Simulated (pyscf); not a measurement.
cyclic C₂H₅Ge (SMILES [CH]1[CH2][GeH2]1) [doublet] → GeH₃• + acetylene (HC≡CH), a multi-bond step (doublet surface; C–Ge, C–Ge, C–H broken, Ge–H formed). PySCF, gas phase, ωB97X-D3(BJ)/def2-SVP geometries. MP2 and CC: frozen core, UHF for open shells. ΔMP2 is the change of the MP2 total energy from the triple- to the quadruple-zeta basis. Energies in kcal/mol from the reactant's lowest minimum found.

Small-basis levels: PySCF, no dispersion term, spherical d functions. AM1 to PM7: differences of heats of formation from MOPAC. GFN2-xTB: tblite. Open shells are spin-unrestricted. 

```json
[
 {"level": "SVWN5/6-31G*+LANL2DZ", "barrier": "35.5", "reaction energy": "+27.4"},
 {"level": "BP86/6-31G*+LANL2DZ", "barrier": "32.0", "reaction energy": "+15.2"},
 {"level": "PBE/6-31G*+LANL2DZ", "barrier": "33.2", "reaction energy": "+17.6"},
 {"level": "B3LYP/STO-3G", "barrier": "88.5", "reaction energy": "+52.0"},
 {"level": "B3LYP/3-21G", "barrier": "46.1", "reaction energy": "+23.7"},
 {"level": "B3LYP/LANL2DZ", "barrier": "34.3", "reaction energy": "+9.7"},
 {"level": "B3LYP/6-31G*+LANL2DZ", "barrier": "34.4", "reaction energy": "+10.9"},
 {"level": "PBE/def2-SVP", "barrier": "33.0", "reaction energy": "+18.5"},
 {"level": "B3LYP/def2-SVP", "barrier": "32.7", "reaction energy": "+10.4"},
 {"level": "GFN2-xTB", "barrier": "9.4", "reaction energy": "+1.8"},
 {"level": "PM6", "barrier": "61.6", "reaction energy": "+27.3"},
 {"level": "PM7", "barrier": "63.8", "reaction energy": "+25.4"},
 {"level": "CCSD(T)/def2-TZVPP + ΔMP2(QZVPP)", "barrier": "41.1", "reaction energy": "+11.3"}
]
```

Against the last row the barrier runs from -31.7 (GFN2-xTB) to +47.4 kcal/mol (B3LYP/STO-3G). CCSD(T)/def2-TZVPP + ΔMP2(QZVPP) has limits of its own. cyclic C₂H₅Ge (SMILES [CH]1[CH2][GeH2]1) [doublet] lies 33.9 kcal/mol over its isomer H₂C=CH–GeH₂• (electronic energy, ωB97M-D3(BJ)). One saddle was located; it need not be the lowest between these sides. The CCSD(T) − MP2 part came from the unnamed code, without density fitting, on the same reference. A UHF reference is spin-contaminated (<S²> up to 1.24), which harms MP2 most. The frozen core leaves the outer d or s,p core shells of the metals and heavy elements correlated in the MP2 and CC values, and def2-TZVPP describes them poorly, which can shift differences by a few kcal/mol. In the def2 sets elements up to Kr have no core potential.
